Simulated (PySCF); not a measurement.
An unknown is described by computed data only.

Elements present: C, H and N. Monoisotopic mass: 83.0735 u.

| Property | Result |
| --- | --- |
| Polarisability | 78.4 au [wB97X-D/def2-SVPD] |
| UV, strongest line | among the 8 lowest singlet transitions: S2 at 5.85 eV (212 nm, f = 0.789) [TDDFT wB97X-D/def2-SVPD] |
| UV, first state | lowest singlet excitation: 4.78 eV (259 nm, f = 0.000) [TDDFT wB97X-D/def2-SVPD] |
| Dipole | 1.30 D [wB97X-D/def2-SVPD] |
| XPS | C1s 289.8, C1s 290.6, C1s 290.6, C1s 290.7, C1s 290.9, N1s 404.4 eV [ΔSCF SCAN, pcX-2 on the ionised atom, pcseg-1 elsewhere, spin-free X2C] |
| Rotational structure | rotational constants A, B, C: 24.936, 1.315, 1.268 GHz [GFN2-xTB] |

The electronic properties come from PySCF, for the isolated species, density fitting. Levels stand in brackets. Geometry: GFN2-xTB, one conformer, isolated molecule.

Question: Which formula fits the mass and the elements?

Answer: C5H9N (calculated 83.0735). No other formula that holds each of these elements comes within 0.0003 u with a fitting electron parity and a possible valence count.

Question: Give a SMILES that accounts for the data.

Answer: Numbering: `[CH3:1]/[CH:2]=[CH:3]/[N:4]=[CH:5]/[CH3:6]`. Its formula, C5H9N, gives 2 degrees of unsaturation: 0 rings and 2 π bonds in the structure found. The core levels belong to: C1s 289.8 eV, alkene CH carbon [C2]; C1s 290.6 eV, methyl carbon [C6]; C1s 290.6 eV, allylic carbon [C1]; C1s 290.7 eV, vinylic carbon bearing nitrogen [C3]; C1s 290.9 eV, imine carbon [C5]; N1s 404.4 eV, imine nitrogen [N4]. The hole state at 290.9 eV has ⟨S²⟩ = 0.83 against 0.75, so that value is less sure. The optimised geometry has point group Cs and is an asymmetric top. Structure: `C/C=C/N=C/C`. Computed isomers that give other values at the same levels: `C=CC[C@H]1CN1` (rotational constant A: 11.855 GHz; this holds for the one conformer computed); `C=CC/N=C\C` (core binding energies: C1s 290.0, C1s 290.3, C1s 291.0, C1s 291.3, C1s 291.5, N1s 404.3 eV); `C=NC1CCC1` (core binding energies: C1s 290.2 (×2), C1s 290.3, C1s 291.1, C1s 291.3, N1s 404.7 eV). The assignments are read from this structure; whether some other isomer fits the data as well wasn't checked.

Shape of the structure used: `[CH3:1]/[CH:2]=[CH:3]/[N:4]=[CH:5]/[CH3:6]`: C2–C3–N4–C5 180°.

Time and hardware: 5 timed runs behind this (inputs of 15 atoms) needed 15 s to 6.6 min of wall time each (median 76 s), on one thread of Intel Xeon at 2.5 GHz (where recorded). For example: TDDFT wB97X-D/def2-SVPD, 32 s. Some hosts were shared with other jobs, which can slow a run.
